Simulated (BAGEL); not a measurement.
# BPH4 (SMILES BP) at RI-MP2/def2-SVP (density fitting with tzvpp-jkfit, cc-pvtz-ri for correlation)

What is the energy difference between two shapes of BPH4 at RI-MP2/def2-SVP (density fitting with tzvpp-jkfit, cc-pvtz-ri for correlation)? 

The results are computed with BAGEL 1.2.2.

5 further runs of the same task are left out: 2 that didn't finish, 3 set aside as unsound or not needed.

## (1) The structure to begin with

BPH4: 6 atoms, total charge 0, spin state singlet. SMILES: `BP`. The coordinates come from a GFN2-xTB relaxation.

Bond lengths: B1–P2 1.841 Å, B1–H3 1.169 Å, B1–H4 1.169 Å, P2–H5 1.378 Å, P2–H6 1.378 Å. Angles: B1–P2–H5 103.7°, B1–P2–H6 103.7°, P2–B1–H3 119.5°, P2–B1–H4 119.5°, H5–P2–H6 96.8°, H3–B1–H4 120.3°.

## (2) A single-point energy at RI-MP2/def2-SVP (density fitting with tzvpp-jkfit, cc-pvtz-ri for correlation)

Contents of calc.json:

```json
{ "bagel": [

{
  "title": "molecule",
  "basis": "svp",
  "df_basis": "tzvpp-jkfit",
  "geometry": [
    { "atom": "B", "xyz": [  0.00502667, -1.64020669,  0.22465064 ] },
    { "atom": "P", "xyz": [  0.71571487,  1.75512093,  0.49062959 ] },
    { "atom": "H", "xyz": [ -1.46918647, -2.55337904,  1.59290684 ] },
    { "atom": "H", "xyz": [  1.24576415, -2.91182229, -1.08834997 ] },
    { "atom": "H", "xyz": [  1.13215382,  2.49264324, -1.97234495 ] },
    { "atom": "H", "xyz": [ -1.62945415,  2.85764385,  0.75250784 ] }
  ]
},
{
  "title": "hf",
  "thresh": 1.0e-10,
  "maxiter": 100
},
{
  "title": "mp2",
  "frozen": "false",
  "aux_basis": "cc-pvtz-ri"
}

]}
```

Run with:

```sh
BAGEL_NUM_THREADS=1 BAGEL calc.json > calc.out
```

The program printed:

```text
* using 1 threads per process

  ===============================================================
  ===============================================================

  *** Geometry ***

  { "atom" : "B", "xyz" : [      0.005027,     -1.640207,      0.224651 ] },
  { "atom" : "P", "xyz" : [      0.715715,      1.755121,      0.490630 ] },
  { "atom" : "H", "xyz" : [     -1.469186,     -2.553379,      1.592907 ] },
  { "atom" : "H", "xyz" : [      1.245764,     -2.911822,     -1.088350 ] },
  { "atom" : "H", "xyz" : [      1.132154,      2.492643,     -1.972345 ] },
  { "atom" : "H", "xyz" : [     -1.629454,      2.857644,      0.752508 ] },

  Number of auxiliary basis functions:      275

  Since a DF basis is specified, we compute 2- and 3-index integrals:
    o Being stored without compression. Storage requirement is 0.006 GB

  Number of basis functions:       52
  Number of electrons      :       24

    * METHOD: MOLECULE                             0.05

  *** RHF ***

  === Nuclear Repulsion ===
    46.9148282712

      * DIIS with orbital gradients will be used.

  === RHF iteration (svp) ===
      0       -367.53488174          0.01383754           0.01
      1       -367.58719397          0.00520036           0.01
      2       -367.59392237          0.00161412           0.01
      3       -367.59509780          0.00035961           0.01
      4       -367.59518744          0.00012451           0.01
      5       -367.59520023          0.00003270           0.01
      6       -367.59520093          0.00001098           0.01
      7       -367.59520101          0.00000309           0.01
      8       -367.59520102          0.00000077           0.01
      9       -367.59520102          0.00000018           0.01
     10       -367.59520102          0.00000006           0.01
     11       -367.59520102          0.00000001           0.01
     12       -367.59520102          0.00000000           0.01
     13       -367.59520102          0.00000000           0.01
     14       -367.59520102          0.00000000           0.01
     15       -367.59520102          0.00000000           0.01
     16       -367.59520102          0.00000000           0.01
    * SCF iteration converged.

    * Permanent dipole moment:
           (    0.237569,     0.001296,     0.240404) a.u.

    * METHOD: HF                                   0.18

  *** RHF ***

  === Nuclear Repulsion ===
    46.9148282712

      * DIIS with orbital gradients will be used.

  === RHF iteration (svp) ===
      0       -367.59520102          0.00000000           0.01
    * SCF iteration converged.

    * Permanent dipole moment:
           (    0.237569,     0.001296,     0.240404) a.u.

  === DF-MP2 calculation ===

  Number of auxiliary basis functions:      323

  Since a DF basis is specified, we compute 2- and 3-index integrals:
    o Being stored without compression. Storage requirement is 0.007 GB

  Number of basis functions:       52
  Number of electrons      :       24

    * 3-index integral transformation done
    * assembly done

      MP2 correlation energy:   -0.2233017723      0.07

      MP2 total energy:       -367.8185027882

    * METHOD: MP2                                  0.09

  ===============================================================
```

Run time: 0.48 s. Hardware: 1 thread of Arm Neoverse V2, shared host.

## (3) The distorted shape at the same level

Contents of calc.json:

```json
{ "bagel": [

{
  "title": "molecule",
  "basis": "svp",
  "df_basis": "tzvpp-jkfit",
  "angstrom": false,
  "geometry": [
    { "atom": "B", "xyz": [  0.00200500, -1.86085489,  0.37495190 ] },
    { "atom": "P", "xyz": [  0.70267954,  1.63967378,  0.60697436 ] },
    { "atom": "H", "xyz": [ -1.57900602, -2.59247370,  1.57732605 ] },
    { "atom": "H", "xyz": [  1.11299389, -2.84113898, -1.30295482 ] },
    { "atom": "H", "xyz": [  1.19917107,  2.43579650, -2.10541569 ] },
    { "atom": "H", "xyz": [ -1.47729907,  2.71391317,  0.83296671 ] }
  ]
},
{
  "title": "hf",
  "charge": 0,
  "thresh": 1.0e-10,
  "maxiter": 100
},
{
  "title": "mp2",
  "charge": 0,
  "frozen": false,
  "aux_basis": "cc-pvtz-ri"
}

]}
```

Run with:

```sh
BAGEL_NUM_THREADS=1 BAGEL calc.json > calc.out
```

The program printed:

```text
* using 1 threads per process

  ===============================================================
  ===============================================================

  *** Geometry ***

  { "atom" : "B", "xyz" : [      0.002005,     -1.860855,      0.374952 ] },
  { "atom" : "P", "xyz" : [      0.702680,      1.639674,      0.606974 ] },
  { "atom" : "H", "xyz" : [     -1.579006,     -2.592474,      1.577326 ] },
  { "atom" : "H", "xyz" : [      1.112994,     -2.841139,     -1.302955 ] },
  { "atom" : "H", "xyz" : [      1.199171,      2.435796,     -2.105416 ] },
  { "atom" : "H", "xyz" : [     -1.477299,      2.713913,      0.832967 ] },

  Number of auxiliary basis functions:      275

  Since a DF basis is specified, we compute 2- and 3-index integrals:
    o Being stored without compression. Storage requirement is 0.006 GB

  Number of basis functions:       52
  Number of electrons      :       24

    * METHOD: MOLECULE                             0.05

  *** RHF ***

  === Nuclear Repulsion ===
    46.2525153544

      * DIIS with orbital gradients will be used.

  === RHF iteration (svp) ===
      0       -367.52033333          0.01341657           0.01
      1       -367.57053936          0.00494522           0.01
      2       -367.57687344          0.00157989           0.01
      3       -367.57802162          0.00036848           0.01
      4       -367.57812757          0.00012852           0.01
      5       -367.57814244          0.00003782           0.01
      6       -367.57814348          0.00001375           0.01
      7       -367.57814362          0.00000408           0.01
      8       -367.57814363          0.00000100           0.01
      9       -367.57814363          0.00000025           0.01
     10       -367.57814363          0.00000007           0.01
     11       -367.57814363          0.00000002           0.01
     12       -367.57814363          0.00000001           0.01
     13       -367.57814363          0.00000000           0.01
     14       -367.57814363          0.00000000           0.01
     15       -367.57814363          0.00000000           0.01
     16       -367.57814363          0.00000000           0.01
    * SCF iteration converged.

    * Permanent dipole moment:
           (    0.284491,     0.156890,     0.105053) a.u.

    * METHOD: HF                                   0.17

  *** RHF ***

  === Nuclear Repulsion ===
    46.2525153544

      * DIIS with orbital gradients will be used.

  === RHF iteration (svp) ===
      0       -367.57814363          0.00000000           0.01
    * SCF iteration converged.

    * Permanent dipole moment:
           (    0.284491,     0.156890,     0.105053) a.u.

  === DF-MP2 calculation ===

  Number of auxiliary basis functions:      323

  Since a DF basis is specified, we compute 2- and 3-index integrals:
    o Being stored without compression. Storage requirement is 0.007 GB

  Number of basis functions:       52
  Number of electrons      :       24

    * 3-index integral transformation done
    * assembly done

      MP2 correlation energy:   -0.2221759975      0.07

      MP2 total energy:       -367.8003196271

    * METHOD: MP2                                  0.09

  ===============================================================
```

Wall time 0.46 s (1 thread of Arm Neoverse V2, shared host).

## (4) Results

Level: RI-MP2/def2-SVP (density fitting with tzvpp-jkfit, cc-pvtz-ri for correlation).

```
                              quantity          value
             first shape: total energy  -367.81850 Eh
       first shape: correlation energy     -223.3 mEh
         distorted shape: total energy  -367.80032 Eh
   distorted shape: correlation energy     -222.2 mEh
energy change with the atoms displaced       0.495 eV
```

In words: With the atoms displaced the energy rises by 0.49 eV (11.4 kcal/mol). The first shape isn't relaxed at this level, so the change isn't measured from a minimum.
